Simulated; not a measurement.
A run for the program: U-SVWN5/def2-TZVPP on OH, 2S+1 = 2, a spin state set in the input, which need not be the lowest, a point of a bond scan (R = 0.975 Å).

Input:
```yaml
crystal:
  periodic: [false, false, false]
  atoms:
    - {symbol: H, position_ang: [0.00000000, 0.00000000, 0.00000000]}
    - {symbol: O, position_ang: [0.00000000, 0.00000000, 0.97469300]}
basis:
  gaussian:
    orbitals: def2-TZVPP
    pivot_positions_ang: [[0.00000000, 0.00000000, 0.00000000], [0.00000000, 0.00000000, 0.97469300]]
hamiltonian:
  xc: {name: SVWN5}
magnetization: {spin_polarized: true, initial_magnetization: 1}
output: {forces: true, orbitals: {seedname: ./end}}
```

The head of its log:

```
Functional definition: SVWN5
[...]
integrals: 0.00 GiB planned
210 factors; their error is unknown
mean field: 0.07 GiB planned
mean field evaluation 1: about -2044.5969 eV, gradient 2.3e1 eV
mean field evaluation 2: about -2041.2289 eV, gradient 3.9e1 eV
```

Problem. Give the final energy of this run.

Solution. -75.2006 hartree.
